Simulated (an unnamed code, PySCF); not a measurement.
Pair of molecules: CH4O (SMILES CO) (first 6 atoms) with CH4O (SMILES CO); geometry from B3LYP-D3(BJ)/def2-TZVP, rigid monomers moved along the line of their centres of mass till O2···H12 is 2.62 Å.
(charge 0, multiplicity 1):
```xyz
12

C      0.680     0.154    -0.061
O     -0.514     0.212     0.724
H      1.018    -0.875    -0.207
H      1.443     0.695     0.495
H      0.540     0.636    -1.032
H     -1.213    -0.271     0.271
C      0.572     0.065     4.901
O      0.471    -0.970     3.943
H      1.170     0.911     4.539
H      1.066    -0.348     5.781
H     -0.410     0.446     5.207
H      0.045    -0.612     3.147
```

Counterpoise-corrected where a basis set is named; no monomer relaxation. Rows marked so take none.

Frozen-core correlation. Rows in 6-311+G**, 6-31G* carry no dispersion term and start afresh at each structure (6-31G* with six Cartesian d functions).

Codes used: unnamed code; PySCF for 6-311+G** rows, 6-31G* rows.

**Question.** Predict the interaction energy from B3LYP/6-311+G** (no counterpoise).

**Answer.** -14 kJ/mol
